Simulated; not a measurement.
C2H3N, SMILES `C=C[N]` (charge 0, multiplicity 3).

Cartesian coordinates (Å):
```xyz
6

C     -0.6919     0.1074    -0.1858
C      0.6441    -0.0669     0.1764
N      1.2454    -1.2088     0.2300
H     -1.3032    -0.7445    -0.4474
H     -1.1314     1.0939    -0.2094
H      1.2370     0.8190     0.4362
```
Charge 0, spin multiplicity 3.

Task: Give the CASSCF energy and the corrected energy for the program with frozen-core fic-MRCISD+Q@CASSCF(2e,2o)/cc-pVTZ // B3LYP-D3(BJ)/def2-TZVP.

Result: 
A triplet in a (2e,2o) active space is a single configuration with both orbitals singly occupied, so the CASSCF energy equals the ROHF energy, -131.8821 Ha. The corrected energy is -132.3968 Ha and the weight of the reference comes out as 0.877.
